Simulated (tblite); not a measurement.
C5H6N (doublet state).
Cartesian coordinates in Å at the GFN2-xTB level; atoms count from 1:
```xyz
12
C5H6N angstrom
C      0.5150    1.4509   -1.8840
C      0.7637    0.7675   -0.9332
C      1.0125   -0.0781    0.2160
C     -0.1843   -0.9856    0.5115
C     -1.4175   -0.1584    0.8360
N     -2.1857   -0.3145    1.7663
H      0.3195    2.0561   -2.7181
H      1.8917   -0.6988    0.0179
H      1.2291    0.5495    1.0857
H     -0.4244   -1.5880   -0.3688
H      0.0322   -1.6476    1.3507
H     -1.5508    0.6463    0.0939
```

Computed with GFN2-xTB (tblite): harmonic, unscaled wavenumbers at the GFN2-xTB geometry, gas phase. Against measured fundamentals such values can be off by several per cent, at times by over 20. One conformer, not necessarily the lowest. Open shells enter through the occupations alone, without spin polarisation, and single modes of such species can be off by tens of per cent.

Harmonic wavenumbers (cm⁻¹): 82.3, 89.0, 170.8, 286.7, 314.5, 386.1, 502.0, 643.8, 669.8, 774.1, 829.8, 885.0, 982.0, 1002.5, 1073.4, 1110.5, 1143.0, 1198.0, 1275.2, 1308.6, 1439.5, 1445.3, 1838.3, 2289.5, 2748.6, 2944.7, 2958.9, 2967.4, 3003.2, 3399.5.

A = 8115, B = 2125, C = 1797 MHz; mass 80.050 u (most abundant isotopes); point group C1, symmetry number 1; spin multiplicity 2.

**Question.** Zero-point energy?

**Answer.** ½Σν̃ = 19881 cm⁻¹ = 237.83 kJ/mol.

**Question.** What is S at 298.15 K and 1 bar for an ideal gas of classical rigid rotors and harmonic oscillators?

**Answer.** Translation 163.51, rotation 111.89, vibration 67.93, spin (R ln 2) 5.76: S = 349.1 J/(mol K).

**Question.** And Cp and H(298.15 K) − H(0)?

**Answer.** Cp = 107.93 J/(mol K), of which vibrations give 74.67 (their classical limit is 30 R = 249.4); H(298.15 K) − H(0) = 20.94 kJ/mol without the zero-point energy, 11.02 from vibrations.

**Question.** Which modes carry the vibrational entropy at 298.15 K?

**Answer.** 82.3 cm⁻¹: 16.05; 89.0 cm⁻¹: 15.41; 170.8 cm⁻¹: 10.15; 286.7 cm⁻¹: 6.25; 314.5 cm⁻¹: 5.60; 386.1 cm⁻¹: 4.25 J/(mol K); the other 24 give 10.23 together.

**Question.** What must be added to the electronic energy to get the Gibbs energy at 298.15 K and 1 bar?

**Answer.** ZPE + [H(298.15 K) − H(0)] − T·S = 237.83 + 20.94 − 104.08 = 154.69 kJ/mol.

**Question.** Blend soft modes into free rotors: weight 1/[1 + (100 cm⁻¹/ν̃)⁴] for the oscillator and the rest for a rotor with moment μB/(μ + B), μ = h/(8π²ν), B = 10⁻⁴⁴ kg m². What vibrational entropy results?

**Answer.** 63.86 J/(mol K) in place of 67.93, which changes −T·S at 298.15 K by +1.22 kJ/mol.

Hindered rotation and anharmonicity are outside this model. Other conformers, if any are populated, would add a mixing term that is left out. The structure is chiral; the term R ln 2 for an equal mix with its mirror image is left out.

Hardware: one thread, Arm Neoverse V1 (aarch64), shared host with 32 logical CPUs at a one-minute load of 14. Cost: 0.22 s wall. This covers the Hessian and the dipole derivatives.
